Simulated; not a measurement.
**Other spins and charges of H$_{2}$N–CH, singlet at one geometry**

Geometry (PBE0/def2-TZVP stationary point for this spin, not checked as a minimum):

```json
{"atom": "N", "x (Å)": "0.0000", "y (Å)": "0.0582", "z (Å)": "0.5542"}
{"atom": "C", "x (Å)": "0.0000", "y (Å)": "-0.1584", "z (Å)": "-0.7297"}
{"atom": "H", "x (Å)": "0.0000", "y (Å)": "0.9667", "z (Å)": "1.0152"}
{"atom": "H", "x (Å)": "0.0000", "y (Å)": "-0.7270", "z (Å)": "1.1922"}
{"atom": "H", "x (Å)": "0.0000", "y (Å)": "0.8384", "z (Å)": "-1.2134"}
```

Basis cc-pVTZ. Correlated methods freeze the noble-gas cores. R marks a restricted (for open shells ROHF) determinant, U an unrestricted one. Active spaces: valence = (12e, 11o) chosen from the atoms' valence shells.

Gaps are energies of the second state less the first, at fixed atoms, for a selection of the levels run; each method lands on the state that its own search finds for that charge and spin.

Unrestricted rows (U, and Kohn–Sham where it breaks symmetry) aren't spin-pure: their determinants' ⟨S²⟩ exceeds S(S+1) by up to 0.12, so they mix in states of higher spin. A value is left out where its run failed or describes another state than the reference as far as symmetry and spin tell, or, spin-broken singlets apart, can't be checked.

PBE gives 8.562 eV for removing an electron, to the doublet. Estimate what UCCSDT(Q) gives in cc-pVTZ.

UCCSDT(Q) in cc-pVTZ gives 8.584 eV, so against it PBE is off by -0.022 eV.

```
                 level  gap (eV)  error (meV)  ⟨S²⟩ where 0.1 over S(S+1) (first / second)
                   RHF     7.647         -937                                        – / –
                   UHF     7.502        -1082                                     – / 0.87
                  RMP2     8.554          -30                                        – / –
                  UMP2     8.669           85                                     – / 0.87
                 RCCSD     8.566          -18                                        – / –
                 UCCSD     8.564          -20                                     – / 0.87
              RCCSD(T)     8.589            5                                        – / –
              UCCSD(T)     8.599           15                                     – / 0.87
               BCCD(T)     8.593            9                                        – / –
                RCCSDT     8.585            1                                        – / –
                UCCSDT     8.585            1                                     – / 0.87
             RCCSDT(Q)     8.588            4                                        – / –
CASSCF (valence space)     7.328        -1256                                        – / –
NEVPT2 (valence space)     8.249         -335                                        – / –
                r2SCAN     8.460         -124                                        – / –
                  PBE0     8.568          -16                                        – / –
                 B3LYP     8.730          146                                        – / –
               wB97M-V     8.735          151                                        – / –
                B2PLYP     8.609           25                                        – / –
               RPA-PBE     8.922          338                                        – / –
```

Full CI isn't at hand for all of this; UCCSDT(Q) serves as the reference, and is uncertain by about the last step of the cluster series. The frozen core follows each run's orbitals, which can shift R against U totals by a few meV.

Cost: 28 timed runs behind this (inputs of 5 atoms) took 0.7 to 33 s of wall time each (median 2.3 s), on 1 to 2 threads of AMD EPYC 7R13, plus one NVIDIA H100 GPU for 17 of the runs. Of these: PBE/cc-pVTZ (2 runs), 0.7 to 1.4 s each on 1 to 2 threads, plus one NVIDIA H100 GPU for one of the runs; r2SCAN/cc-pVTZ (2 runs), 1.2 to 2.2 s each on 1 to 2 threads, plus one NVIDIA H100 GPU for one of the runs; B3LYP/cc-pVTZ (2 runs), 0.79 to 2.9 s each on 1 to 2 threads, plus one NVIDIA H100 GPU for one of the runs; BCCD(T)/cc-pVTZ (2 runs), 1.7 to 2.3 s each on one NVIDIA H100 GPU, with 2 threads; CCSD(T)/cc-pVTZ (3 runs), 2.3 to 3 s each on 1 to 2 threads, plus one NVIDIA H100 GPU for 2 of the runs; CCSDT(Q)/cc-pVTZ (3 runs), 5.5 to 33 s each on one NVIDIA H100 GPU, with 2 threads. Launch command of the longest: `dft run in.yaml --threads 2 --pin off --events-out ev --progress --plain --max-ram 23808MiB --backend cuda --devices 0, --max-vram 18GiB`. The times give a sense of scale, and aren't a controlled comparison. The hosts and some GPUs were shared, and the program was a development build.
